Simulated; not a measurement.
The input, for the program:

```yaml
crystal:
  periodic: [false, false, false]
  atoms:
    - {symbol: Ge, position_ang: [0.000158, -0.000101, -0.017546]}
    - {symbol: H, position_ang: [1.464297, 0.000648, 0.442604]}
    - {symbol: H, position_ang: [-0.701030, 1.304162, 0.395821]}
    - {symbol: H, position_ang: [-0.774672, -1.297524, 0.426057]}
basis:
  gaussian: {orbitals: 6-31G}
magnetization: {spin_polarized: false, initial_magnetization: 1}
correlation: {method: bccd_t, electrons: outside_noble_gas, diis_vectors: 1}
scf: {lower_state_search: off}
```

```sh
$ dft run in.yaml --threads 1 --pin off --events-out ev --progress --plain --max-ram 2393MiB
```

Q: Roughly how long does this take on 1 thread of Intel Xeon Platinum 8488C, shared host, and how much host memory?

A: 0.42 s wall and 0.11 GiB.

```
these checks for a lower state are left out or cut short: stability, starts, cluster_reference, orbital_swaps, neighbouring_geometries, increment
346 factors; integrals over basis functions are off by at most 5.2e-4 eV
mean field evaluation 1: about -56509.7298 eV, gradient 7.5e0 eV
mean field evaluation 2: about -56509.7642 eV, gradient 7.6e0 eV
mean field evaluation 4: about -56510.1418 eV, gradient 1.3e0 eV
mean field evaluation 8: about -56510.1452 eV, gradient 3.4e-4 eV
mean field -56510.14523102 eV, -2076.7095332879 hartree, gradient 1.8e-6 eV, S^2 0.750000; 0 other end points of the search recorded, 0 dependent functions left out
14 core orbitals not correlated: weight in the atoms' cores, before any rotation towards them, 0.998 or more for the frozen orbitals, at most 0.001 for the correlated occupied ones
reference -56510.14523102 eV, -2076.7095332879 hartree; 4, 3 occupied and 17, 18 virtual orbitals, 346 factors
second order -1.35269979 eV of doubles, -0.01280092 eV of singles
cycle   1  -1.72754018 eV  change   -3.6e-1 eV  update   5.2e-2
cycle   2  -1.90870315 eV  change   -1.8e-1 eV  update   2.2e-2
cycle   3  -1.91443398 eV  change   -5.7e-3 eV  update   4.9e-3
cycle   4  -1.91449523 eV  change   -6.1e-5 eV  update   2.3e-3
cycle   5  -1.91343753 eV  change    1.1e-3 eV  update   9.4e-4
cycle   6  -1.91269279 eV  change    7.4e-4 eV  update   4.3e-4
cycle   7  -1.91248574 eV  change    2.1e-4 eV  update   1.5e-4
cycle   8  -1.91239320 eV  change    9.3e-5 eV  update   6.9e-5
cycle   9  -1.91237607 eV  change    1.7e-5 eV  update   3.3e-5
cycle  10  -1.91236882 eV  change    7.2e-6 eV  update   2.0e-5
cycle  11  -1.91236886 eV  change   -4.1e-8 eV  update   9.9e-6
cycle  12  -1.91236964 eV  change   -7.8e-7 eV  update   5.1e-6
perturbative correction -0.02477900 eV, -0.0009106115 hartree
Total energy: -56512.08237966 eV, -2076.7807221873 hartree
Checks for a lower state left out: stability, starts, cluster_reference, orbital_swaps, neighbouring_geometries, increment
```
